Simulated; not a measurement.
Reactions of C3H5ClO, SMILES `CC1(Cl)CO1`.

Gas-phase electronic energies from the program, PBE0-D4/def2-TZVP geometries. CCSD(T)/CBS is the MP2 limit (def2-TZVPP, def2-QZVPP) plus CCSD(T) − MP2 in def2-TZVPP, frozen cores. This one scheme is used for every species, atoms too. For atomizations the MP2-based limit and the directly extrapolated one differ by several kJ/mol either way, and by 10 to 25 for some Ge, Se and Sn compounds, so smaller differences from it don't rank the levels. Open shells (•) are unrestricted, without spin–orbit coupling. Spin–orbit coupling would lower the free atoms: a little for C, Cl, O. Each species was taken in one conformer, which may not be the lowest.

**Question.** Order these by ΔE at CCSD(T)/CBS, lowest first. (An estimate is asked.)
A. `CC1(Cl)CO1` + H₂ → `ClC1CO1` + CH₄
B. `CC1(Cl)CO1` → 3 C• + Cl• + 5 H• + O•
C. `CC1(Cl)CO1` + H₂ → `CC1CO1` + HCl
D. `CC1(Cl)CO1` → `C=C(Cl)OC`

**Answer.** C (-15.7 kcal/mol), A (-10.2 kcal/mol), D (+1.3 kcal/mol), B (+931.0 kcal/mol).

Largest T1 diagnostic: 0.011, for `C=C(Cl)OC`.

Wall-clock times of runs on species here: CCSD(T)/def2-TZVPP single point (7 runs), 0.1 s to 2.3 min each. They ran on 2 to 4 threads of Arm Neoverse V1 or Arm Neoverse V2 (where recorded). Some shared hosts; development build.
